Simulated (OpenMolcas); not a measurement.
**N2H3 (hydrazinyl radical): a chain of runs**

We compute the energy (UHF/STO-3G), then the energy (CASSCF(3,3)/STO-3G), then a single-point energy (CASPT2(3,3)/STO-3G), then a single-point energy (SC-NEVPT2(3,3)/STO-3G), then a single-point energy (MRCI(3,3)/STO-3G) of N2H3 (hydrazinyl radical). 

Program for the calculation: OpenMolcas 26.06.

### Step 1. Starting point

N2H3 has 5 atoms, charge 0, and is taken as a doublet. SMILES: `[NH]N`. The N2–H4 distance was set to 2.519 Å, away from the relaxed value. At this shape a bond of the SMILES string is far longer than usual.

Bond lengths: N1–N2 1.338 Å, N1–H3 1.021 Å, N2–H5 1.012 Å. Angles: N1–N2–H5 120.9°, N2–N1–H3 106.1°.

### Step 2. A single-point energy at UHF/STO-3G (run 1)

Contents of step1.input:

```
&GATEWAY
  BasLib = $CurrDir
  Coord
  5
  angstrom
  N        1.165819      -1.353079       0.861405
  N        1.224759      -0.299419       0.038915
  H        2.113259      -1.486479       1.218635
  H       -1.030950       0.592300      -0.640030
  H        1.940779       0.406551       0.150535
  Basis = STO-3G
  Group = NoSym

&SEWARD

&SCF
  UHF
  Spin = 2
  Scramble = 0.25
  PrOrbitals = 1 1
```

The basis set STO-3G is read from a file made from the Basis Set Exchange's data (not shown).

Command:

```sh
$ export MOLCAS_MEM=1860
$ pymolcas step1.input > step1.log
```

What it wrote:

```text
--- Start Module: gateway ---
[...]
--- Stop Module: gateway /rc=_RC_ALL_IS_WELL_ ---
--- Start Module: seward ---
[...]
      Basis functions           13
--- Stop Module: seward /rc=_RC_ALL_IS_WELL_ ---
--- Start Module: scf ---
[...]
       Convergence after  23 Iterations
[...]
::    Total SCF energy                               -109.0155764430
[...]
      Total spin, S                                     0.7923297355
[...]
      Total electronic charge=   17.000000
      Total            charge=   -0.000000
[...]
      Dipole Moment (debye):
      Origin of the operator (angstrom)=    1.1770   -0.7616    0.4300
                   X=  2.6467E+00               Y=  8.4203E-01               Z=  8.9149E-01           Total=  2.9170E+00
      Quadrupole Moment (debye*angstrom):
[...]
--- Stop Module: scf /rc=_RC_ALL_IS_WELL_ ---
[...]
```

It took 1.9 s on 1 thread of Arm Neoverse V1, shared host; peak memory 0.37 GiB.

### Step 3. A single-point energy at CASSCF(3,3)/STO-3G (run 2)

Contents of step2.input:

```
&GATEWAY
 BasLib=$CurrDir
 Coord
 5
 angstrom
 N        1.165819      -1.353079       0.861405
 N        1.224759      -0.299419       0.038915
 H        2.113259      -1.486479       1.218635
 H       -1.030950       0.592300      -0.640030
 H        1.940779       0.406551       0.150535
 Basis=STO-3G
 Group=NoSym

&SEWARD

&RASSCF
 FileOrb=$CurrDir/step1.UnaOrb
 Spin=2
 Nactel=3 0 0
 Inactive=7
 Ras2=3
 OrbListing=Nothing
```

The basis set STO-3G is read from a file made from the Basis Set Exchange's data (not shown).

Command:

```sh
$ export MOLCAS_MEM=1860
$ pymolcas step2.input > step2.log
```

What it wrote:

```text
--- Start Module: gateway ---
[...]
--- Stop Module: gateway /rc=_RC_ALL_IS_WELL_ ---
--- Start Module: seward ---
[...]
      Basis functions           13
--- Stop Module: seward /rc=_RC_ALL_IS_WELL_ ---
--- Start Module: rasscf ---
[...]
      Number of active orbitals                  3
[...]
      Spin quantum number                      0.5
[...]
      Active orbitals                            3
[...]
      Number of CSFs                             8
[...]
      Number of root(s) required                 1
[...]
      Convergence after 18 iterations
[...]
      printout of CI-coefficients larger than  0.05 for root  1
      energy=    -109.052882
      conf/sym  111     Coeff  Weight
             1  2u0  -0.94555 0.89406
             8  0u2  -0.32505 0.10566
      Natural orbitals and occupation numbers for root  1
      sym 1:   1.788320   0.999944   0.211735
      ************************************************************************************************************************
      *                                                    Final results                                                     *
[...]
::    RASSCF root number  1 Total energy:   -109.05288164
[...]
      Total electronic charge=   17.000000
      Total            charge=   -0.000000
[...]
      Dipole Moment (debye):
      Origin of the operator (angstrom)=    1.1770   -0.7616    0.4300
                   X=  2.7089E+00               Y=  8.1572E-01               Z=  8.7721E-01           Total=  2.9620E+00
      Quadrupole Moment (debye*angstrom):
[...]
--- Stop Module: rasscf /rc=_RC_ALL_IS_WELL_ ---
[...]
```

Wall time 1.9 s (1 thread of Arm Neoverse V1, shared host); peak memory 0.37 GiB.

### Step 4. The energy at CASPT2(3,3)/STO-3G (run 3)

Contents of step3.input:

```
* H3N2 CASPT2

&GATEWAY
  BasLib=$CurrDir
  Coord
  5
  angstrom
  N        1.165819      -1.353079       0.861405
  N        1.224759      -0.299419       0.038915
  H        2.113259      -1.486479       1.218635
  H       -1.030950       0.592300      -0.640030
  H        1.940779       0.406551       0.150535
  Basis=STO-3G
  Group=NoSym

&SEWARD

&RASSCF
  FileOrb=$CurrDir/step2.RasOrb
  Spin=2
  Nactel=3 0 0
  Inactive=7
  Ras2=3
  OrbListing=Nothing

&CASPT2
  Imaginary=0.1
  Frozen=2
```

The basis set STO-3G is read from a file made from the Basis Set Exchange's data (not shown).

Command:

```sh
$ export MOLCAS_MEM=1860
$ pymolcas step3.input > step3.log
```

What it wrote:

```text
--- Start Module: gateway ---
[...]
--- Stop Module: gateway /rc=_RC_ALL_IS_WELL_ ---
[...]
      Basis functions           13
[...]
--- Start Module: rasscf ---
[...]
      Number of active orbitals                  3
[...]
      Spin quantum number                      0.5
[...]
      Active orbitals                            3
[...]
      Number of CSFs                             8
[...]
      Number of root(s) required                 1
[...]
      Convergence after  4 iterations
[...]
      printout of CI-coefficients larger than  0.05 for root  1
      energy=    -109.052882
      conf/sym  111     Coeff  Weight
             1  2u0  -0.94555 0.89406
             8  0u2  -0.32505 0.10566
      Natural orbitals and occupation numbers for root  1
      sym 1:   1.788321   0.999944   0.211735
      ************************************************************************************************************************
      *                                                    Final results                                                     *
[...]
::    RASSCF root number  1 Total energy:   -109.05288164
[...]
      Total electronic charge=   17.000000
      Total            charge=   -0.000000
[...]
      Dipole Moment (debye):
      Origin of the operator (angstrom)=    1.1770   -0.7616    0.4300
                   X=  2.7089E+00               Y=  8.1572E-01               Z=  8.7721E-01           Total=  2.9620E+00
      Quadrupole Moment (debye*angstrom):
[...]
--- Stop Module: rasscf /rc=_RC_ALL_IS_WELL_ ---
--- Start Module: caspt2 ---
[...]
 ###    WARNING: User changed nr of frozen orbitals.                         ###
 ###############################################################################
[...]
      E2 (Variational):          -0.0753822433
      Total energy:            -109.1282638867
[...]
      Reference weight:           0.96880
[...]
::    CASPT2 Root  1     Total energy:   -109.12826389
[...]
--- Stop Module: caspt2 /rc=_RC_ALL_IS_WELL_ ---
[...]
```

It took 1.8 s on 1 thread of Arm Neoverse V1, shared host; peak memory 0.37 GiB.

### Step 5. A single-point energy at SC-NEVPT2(3,3)/STO-3G (run 4)

Contents of step4.inp:

```
&gateway
 baslib
 $CurrDir
 coord
 5
 angstrom
 N        1.165819      -1.353079       0.861405
 N        1.224759      -0.299419       0.038915
 H        2.113259      -1.486479       1.218635
 H       -1.030950       0.592300      -0.640030
 H        1.940779       0.406551       0.150535
 basis
 STO-3G
 group
 NoSym

&seward

&rasscf
 fileorb
 $CurrDir/step2.RasOrb
 spin
 2
 nactel
 3 0 0
 inactive
 7
 ras2
 3
 orblisting
 Nothing

&caspt2
 sc-nevpt2
 frozen
 2
```

The basis set STO-3G is read from a file made from the Basis Set Exchange's data (not shown).

Command:

```sh
$ export MOLCAS_MEM=1860
$ pymolcas step4.inp > step4.log
```

What it wrote:

```text
--- Start Module: gateway ---
[...]
--- Stop Module: gateway /rc=_RC_ALL_IS_WELL_ ---
[...]
      Basis functions           13
[...]
--- Start Module: rasscf ---
[...]
      Number of active orbitals                  3
[...]
      Spin quantum number                      0.5
[...]
      Active orbitals                            3
[...]
      Number of CSFs                             8
[...]
      Number of root(s) required                 1
[...]
      Convergence after  4 iterations
[...]
      printout of CI-coefficients larger than  0.05 for root  1
      energy=    -109.052882
      conf/sym  111     Coeff  Weight
             1  2u0  -0.94555 0.89406
             8  0u2  -0.32505 0.10566
      Natural orbitals and occupation numbers for root  1
      sym 1:   1.788321   0.999944   0.211735
      ************************************************************************************************************************
      *                                                    Final results                                                     *
[...]
::    RASSCF root number  1 Total energy:   -109.05288164
[...]
      Total electronic charge=   17.000000
      Total            charge=   -0.000000
[...]
      Dipole Moment (debye):
      Origin of the operator (angstrom)=    1.1770   -0.7616    0.4300
                   X=  2.7089E+00               Y=  8.1572E-01               Z=  8.7721E-01           Total=  2.9620E+00
      Quadrupole Moment (debye*angstrom):
[...]
--- Stop Module: rasscf /rc=_RC_ALL_IS_WELL_ ---
--- Start Module: caspt2 ---
[...]
 ###    WARNING: User changed nr of frozen orbitals.                         ###
 ###############################################################################
[...]
      E2 (Variational):          -0.0756341506
[...]
      E2 (Variational):          -0.0754930390
      Total energy:            -109.1283746823
[...]
      Reference weight:           0.96874
[...]
::    SC-NEVPT2 Root  1     Total energy:   -109.12837468
[...]
--- Stop Module: caspt2 /rc=_RC_ALL_IS_WELL_ ---
[...]
```

Wall time 1.8 s (1 thread of Arm Neoverse V1, shared host); peak memory 0.37 GiB.

### Step 6. A single-point energy at MRCI(3,3)/STO-3G (run 5)

Contents of step5.input:

```
&GATEWAY
BasLib=$CurrDir
Coord
5
angstrom
N        1.165819      -1.353079       0.861405
N        1.224759      -0.299419       0.038915
H        2.113259      -1.486479       1.218635
H       -1.030950       0.592300      -0.640030
H        1.940779       0.406551       0.150535
Basis=STO-3G
Group=NoSym
&SEWARD
&RASSCF
FileOrb=$CurrDir/step2.RasOrb
Spin=2
Nactel=3 0 0
Inactive=7
Ras2=3
OrbListing=Nothing
&MOTRA
LumOrb
Frozen=2
&GUGA
Electrons=13
Spin=2
Inactive=5
Active=3
CIAll=1
&MRCI
SDCI
```

The basis set STO-3G is read from a file made from the Basis Set Exchange's data (not shown).

Command:

```sh
$ export MOLCAS_MEM=1860
$ pymolcas step5.input > step5.log
```

What it wrote:

```text
--- Start Module: gateway ---
[...]
--- Stop Module: gateway /rc=_RC_ALL_IS_WELL_ ---
[...]
      Basis functions           13
[...]
      Number of active orbitals                  3
[...]
      Spin quantum number                      0.5
[...]
      Active orbitals                            3
[...]
      Number of CSFs                             8
[...]
      Number of root(s) required                 1
[...]
      Convergence after  4 iterations
[...]
      printout of CI-coefficients larger than  0.05 for root  1
      energy=    -109.052882
      conf/sym  111     Coeff  Weight
             1  2u0  -0.94555 0.89406
             8  0u2  -0.32505 0.10566
      Natural orbitals and occupation numbers for root  1
      sym 1:   1.788321   0.999944   0.211735
      ************************************************************************************************************************
      *                                                    Final results                                                     *
[...]
::    RASSCF root number  1 Total energy:   -109.05288164
[...]
      Dipole Moment (debye):
      Origin of the operator (angstrom)=    1.1770   -0.7616    0.4300
                   X=  2.7089E+00               Y=  8.1572E-01               Z=  8.7721E-01           Total=  2.9620E+00
      Quadrupole Moment (debye*angstrom):
[...]
      *** WARNING: Default frozen orbitals is overwritten by user input.
      *** Default values:   2
[...]
--- Start Module: guga ---
[...]
--- Stop Module: guga /rc=_RC_ALL_IS_WELL_ ---
--- Start Module: mrci ---
[...]
       (But an ACPF correction will be computed)
       USE THE DEFAULT ACPF G-VALUE GFAC=  0.15384615384615385
[...]
                      CI ENERGY:  -109.14984339
[...]
                ACPF CORRECTION:    -0.00464891
[...]
      Total electronic charge=   17.000000
      Total            charge=   -0.000000
[...]
     ACPF CORRECTION:     -0.00464891
[...]
  CI State   1     Total energy:   -109.14984339     QDav:     -0.00554248     QACPF:     -0.00464891
[...]
--- Stop Module: mrci /rc=_RC_ALL_IS_WELL_ ---
[...]
```

Run time: 2 s. Hardware: 1 thread of Arm Neoverse V1, shared host; peak memory 0.37 GiB.

### Step 7. Outcome

```
                                                    quantity          value
                             run 1, UHF/STO-3G: total energy  -109.01558 Eh
                            run 1, UHF/STO-3G: dipole moment         2.92 D
       run 1, UHF/STO-3G: HOMO energy (highest over α and β)       -8.97 eV
        run 1, UHF/STO-3G: LUMO energy (lowest over α and β)        7.85 eV
                                     run 1, UHF/STO-3G: ⟨S²⟩          1.420
                     run 2, CASSCF(3,3)/STO-3G: total energy  -109.05288 Eh
   run 2, CASSCF(3,3)/STO-3G: dipole moment (CASSCF density)         2.96 D
                     run 3, CASPT2(3,3)/STO-3G: total energy  -109.12826 Eh
   run 3, CASPT2(3,3)/STO-3G: dipole moment (CASSCF density)         2.96 D
                  run 4, SC-NEVPT2(3,3)/STO-3G: total energy  -109.12837 Eh
run 4, SC-NEVPT2(3,3)/STO-3G: dipole moment (CASSCF density)         2.96 D
                       run 5, MRCI(3,3)/STO-3G: total energy  -109.14984 Eh
     run 5, MRCI(3,3)/STO-3G: dipole moment (CASSCF density)         2.96 D
```

**Reading.** ⟨S²⟩ (run 1, UHF/STO-3G) is 1.42 where a pure doublet has 0.75: the reference is spin-contaminated. Mulliken charges (run 5, MRCI(3,3)/STO-3G) of the CASSCF density run from -0.18 on N2 to +0.17 on H5; they depend strongly on the basis.
